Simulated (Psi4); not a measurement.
**NH3 (ammonia): BP86/def2-TZVP (sweep point 6)**

Aim: the vertical electron affinity of NH3 (ammonia) at BP86/def2-TZVP (sweep point 6), from 2 runs. The job is set up through a Python script.

The results are computed with Psi4 1.11.

4 further runs of the same task are left out: 4 set aside as unsound or not needed.

## (1) The molecule

NH3 has 4 atoms, charge 0, and is taken as a singlet. SMILES: `N`. The shape is that of a PBE0-D4/def2-TZVP optimisation.

Bond lengths: N1–H2 1.013 Å, N1–H3 1.013 Å, N1–H4 1.013 Å. Angles: H2–N1–H3 107.1°, H2–N1–H4 107.1°, H3–N1–H4 107.1°.

## (2) A single-point energy at BP86/def2-TZVP (sweep point 6)

run.py reads:

```python
import psi4

psi4.set_memory(1600000000)
psi4.set_num_threads(1)
psi4.set_output_file('output.dat', False)

m = psi4.geometry("""
0 1
N     -0.069910     0.249470     0.110930
H      0.490470    -0.301820     0.749180
H     -0.887480    -0.301940    -0.118910
H      0.466920     0.354280    -0.741200
symmetry c1
""")

psi4.set_options({
    'puream': True,
    'scf_type': 'pk',
    'dft_radial_points': 99,
    'dft_spherical_points': 590,
})

result, w = psi4.energy('bp86/def2-TZVP', molecule=m, return_wfn=True)
print('E =', round(result, 9))
```

The run is started by

```
python run.py
```

output.dat:

```text
[...]
  Running in c1 symmetry.
[...]
  Nuclear repulsion =   11.949539011427511
[...]
  Multiplicity = 1
[...]
  Nalpha       = 5
  Nbeta        = 5
[...]
    Number of basis functions: 49
[...]
   @RKS iter   1:   -56.24783379674935   -4.03974e-02   1.88210e-02 ADIIS/DIIS
[...]
   @RKS iter   7:   -56.58366668794747   -4.89564e-11   3.71670e-07 DIIS
[...]
    Orbital Energies [Eh]
    ---------------------
    Doubly Occupied:
       1A    -13.973467     2A     -0.778456     3A     -0.416305
       4A     -0.416300     5A     -0.223246
[...]
  @RKS Final Energy:   -56.58366668794747
   => Energetics <=
    Nuclear Repulsion Energy =             11.9495390114275111
    One-Electron Energy =                 -99.6900743280405379
    Two-Electron Energy =                  39.1898671418574480
    DFT Exchange-Correlation Energy =      -8.0329985131918829
    Empirical Dispersion Energy =           0.0000000000000000
    VV10 Nonlocal Energy =                  0.0000000000000000
    Total Energy =                        -56.5836666879474706
[...]
 Multipole Moments:
 ------------------------------------------------------------------------------------
     Multipole            Electronic (a.u.)      Nuclear  (a.u.)        Total (a.u.)
 ------------------------------------------------------------------------------------
 L = 1.  Multiply by 2.5417464519 to convert [e a0] to [Debye]
 Dipole X            :         -0.0523595            0.2156503            0.1632907
 Dipole Y            :          0.1868247           -0.7695439           -0.5827192
 Dipole Z            :          0.0830738           -0.3421840           -0.2591102
 Magnitude           :                                                    0.6583036
[...]
```

On the terminal:

```text
E = -56.583666688
```

It took 6 s on 1 thread of Intel Xeon at 2.70GHz, shared host; peak memory 0.54 GiB.

## (3) The doublet anion

h3n.py reads:

```python
import psi4

psi4.set_memory(1600000000)
psi4.set_num_threads(1)
psi4.core.set_output_file('h3n.out', False)

molecule = psi4.geometry("""
-1 2
N     -0.069910     0.249470     0.110930
H      0.490470    -0.301820     0.749180
H     -0.887480    -0.301940    -0.118910
H      0.466920     0.354280    -0.741200
units angstrom
symmetry c1
""")

psi4.set_options({
    'reference': 'uks',
    'puream': True,
    'scf_type': 'pk',
    'dft_radial_points': 99,
    'dft_spherical_points': 590,
    'maxiter': 100,
})

E = psi4.energy("bp86/def2-TZVP")
print('E =', round(E, 9))
```

The run is started by

```
python h3n.py
```

h3n.out:

```text
[...]
  Running in c1 symmetry.
[...]
  Nuclear repulsion =   11.949539011427511
[...]
  Multiplicity = 2
[...]
  Nalpha       = 6
  Nbeta        = 5
[...]
    Number of basis functions: 49
[...]
   @UKS iter   1:   -56.02944203821455    1.77994e-01   2.11119e-02 ADIIS/DIIS
[...]
   @UKS iter   8:   -56.49551914902169   -1.33034e-08   3.29052e-07 DIIS
[...]
   @S^2 Observed:                7.508171110E-01
[...]
    Orbital Energies [Eh]
    ---------------------
    Alpha Occupied:
       1A    -13.719215     2A     -0.531418     3A     -0.172986
       4A     -0.172982     5A      0.009475     6A      0.174918
    Alpha Virtual:
       7A      0.253397     8A      0.253399     9A      0.475121
      10A      0.475124    11A      0.520916    12A      0.620849
      13A      0.680561    14A      0.684354    15A      0.684356
      16A      1.091610    17A      1.091614    18A      1.319640
      19A      1.411378    20A      1.411380    21A      1.782580
      22A      1.897764    23A      1.897770    24A      1.944609
      25A      2.114334    26A      2.176975    27A      2.176976
[...]
  @UKS Final Energy:   -56.49551914902169
   => Energetics <=
    Nuclear Repulsion Energy =             11.9495390114275111
    One-Electron Energy =                -102.0398233015966980
    Two-Electron Energy =                  41.7941993910691707
    DFT Exchange-Correlation Energy =      -8.1994342499216657
    Empirical Dispersion Energy =           0.0000000000000000
    VV10 Nonlocal Energy =                  0.0000000000000000
    Total Energy =                        -56.4955191490216890
[...]
 Multipole Moments:
 ------------------------------------------------------------------------------------
     Multipole            Electronic (a.u.)      Nuclear  (a.u.)        Total (a.u.)
 ------------------------------------------------------------------------------------
 L = 1.  Multiply by 2.5417464519 to convert [e a0] to [Debye]
 Dipole X            :         -0.2727895            0.2156503           -0.0571392
 Dipole Y            :          0.9734664           -0.7695439            0.2039226
 Dipole Z            :          0.4328481           -0.3421840            0.0906641
 Magnitude           :                                                    0.2303677
[...]
```

The script printed:

```text
E = -56.495519149
```

Run time: 8.1 s. Hardware: 1 thread of Intel Xeon at 2.70GHz, shared host; peak memory 0.54 GiB.

## (4) Summary of results

At BP86/def2-TZVP (sweep point 6):

```
                                         quantity         value
                        singlet NH3: total energy  -56.58367 Eh
                       singlet NH3: dipole moment        1.67 D
                         singlet NH3: HOMO energy      -6.07 eV
                         singlet NH3: LUMO energy       0.36 eV
                       singlet NH3: HOMO–LUMO gap       6.43 eV
                      doublet anion: total energy  -56.49552 Eh
doublet anion: HOMO energy (highest over α and β)       4.76 eV
 doublet anion: LUMO energy (lowest over α and β)       5.69 eV
                              doublet anion: ⟨S²⟩         0.751
vertical electron affinity (to the doublet anion)     -2.399 eV
```

In words: The anion lies 2.40 eV (55 kcal/mol) above the neutral: the electron isn't bound at this level, and such a value depends on the basis. Without diffuse functions anions come out too high. 
